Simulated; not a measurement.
Antifluorite Mg₂Sn, treated with r²SCAN+rVV10 (plane waves, PAW).

Numerical settings: plane-wave cutoff 560 eV, 10×10×10 k mesh, Fermi–Dirac smearing 0.01 eV, scalar-relativistic PAW data made under PBE.

Pressure at four volumes; x = ln(V/25.544 Å³). One pressure is withheld.

```json
[
 {"V (Å³/atom)": "24.011", "x": "-0.0619", "P (GPa)": "3.30"},
 {"V (Å³/atom)": "25.544", "x": "0.0000", "P (GPa)": "0.00"},
 {"V (Å³/atom)": "26.566", "x": "0.0392", "P (GPa)": "-1.70"},
 {"V (Å³/atom)": "27.077", "x": "0.0583", "P (GPa)": "?"}
]
```

Pass a parabola P(x) through the three rows shown, estimate the bulk modulus and its pressure derivative near zero pressure, and predict the withheld pressure.

Slopes between the rows: (0.00 − (3.30))/(0.0000 − (-0.0619)) = -53.31 and (-1.70 − (0.00))/(0.0392 − (0.0000)) = -43.37 GPa. Their difference over the span 0.1011 is c = 9.94/0.1011 = 98.3 GPa, so P(x) = 3.30 + (-53.31)(x − (-0.0619)) + 98.3 (x − (-0.0619))(x − (0.0000)). At the middle row B = −dP/dx = −[-53.31 + 98.3 × 0.0619] = 47.2 GPa, and B′ = dB/dP = 2c/B = 4.2. At x = 0.0583 the parabola gives -2.42 GPa; the run gives -2.42 GPa. The Birch–Murnaghan fit to the energies at all volumes has B0 = 47.0 GPa and B′ = 4.1.

Spin–orbit coupling is not included.

The program is a quantum-chemistry and plane-wave code.
